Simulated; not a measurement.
The input, for the program:

```yaml
crystal:
  periodic: [false, false, false]
  atoms:
    - {symbol: Zr, position_ang: [0.084376, -0.231326, 1.828006]}
    - {symbol: O, position_ang: [-0.080498, -0.338914, -0.778133]}
    - {symbol: H, position_ang: [-0.003878, 0.570239, -1.049873]}
basis:
  gaussian: {orbitals: def2-SVP}
magnetization: {spin_polarized: false, initial_magnetization: 5}
correlation: {method: fic_mrcisd_q, electrons: outside_noble_gas, active_space: {window: {electrons: 7, orbitals: 7}, states: [{multiplicity: 7, weights: []}]}}
scf: {lower_state_search: off}
```

```sh
$ dft run in.yaml --threads 1 --pin off --events-out ev --progress --plain --max-ram 2393MiB
```

Q: How does this run end?

A: Refused. The input was made wrong on purpose (impossible set of states or weights), so the run isn't a sound calculation of what was asked.
```
Error: set 0 has no weights, but each of its states needs one positive weight
```

Time and hardware: the run behind this (3 atoms in its input) lasted 0.03 s of wall time on one thread of Arm Neoverse V1. The host was shared, so the time is rough. The program was a development build.
